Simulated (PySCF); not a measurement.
C2H3O2 (SMILES [CH2-]OC=O), charge -1, singlet, at the geometry of the source list (in this run its highest filled SCF level lies above zero, so its values depend strongly on the basis, on diffuse functions most of all). Base run: DF-BLYP/6-31G in PySCF.

PySCF was given this input:
```python
from pyscf import gto, scf, dft

mol = gto.M(
    atom='''
C    -1.055288   -0.067338    0.000000
O    -0.835098   -1.261681    0.000000
O    -0.124079    0.903369    0.000000
H    -2.052439    0.391126    0.000000
C     1.232820    0.413815    0.000000
H     1.417042   -0.189644    0.889397
H     1.417042   -0.189644   -0.889397
''',
    basis='6-31g',
    charge=-1,
    spin=0,
    verbose=4,
)

mf = dft.RKS(mol)
mf.xc = 'blyp'
mf = mf.density_fit(auxbasis='def2-universal-jkfit')
mf.kernel()
```

Variants of this job, named by their change:

| change | basis functions | E (Eh) | HOMO (eV) | HOMO-LUMO gap (eV) | core-seconds (rough) | outcome |
|---|---|---|---|---|---|---|
| base | 42 | -228.23170 | 4.53 | 0.25 | 7 | converged |
| basis = STO-3G | 23 | - | - | - | - | not converged |
| basis = 3-21G | 42 | -227.02763 | 5.03 | 0.45 | 6 | converged |
| basis = pcseg-1 | 71 | -228.30003 | 3.59 | 0.90 | 10 | converged |
| basis = def2-SVP | 71 | -228.14954 | 4.02 | 0.76 | 9 | converged |
| basis = pc-1 | 71 | -228.30273 | 3.59 | 0.90 | 10 | converged |
| basis = cc-pVDZ | 71 | -228.33047 | 4.03 | 0.92 | 10 | converged |
| basis = 6-31+G* | 78 | -228.35694 | 2.39 | 1.17 | 10 | converged |
| basis = 6-311++G** | 109 | -228.42942 | 2.13 | 0.53 | 20 | converged |
| basis = def2-SVPD | 110 | -228.19746 | 2.72 | 1.03 | 20 | converged |
| basis = aug-pcseg-1 | 119 | -228.33540 | 1.93 | 0.39 | 20 | converged |
| basis = pcseg-2 | 162 | -228.45071 | 2.79 | 1.10 | 30 | converged |
| basis = def2-TZVPD | 181 | -228.45395 | 2.43 | 1.01 | 30 | converged |

Totals compare only among sets that treat the same electrons; sets with core potentials leave the core out.
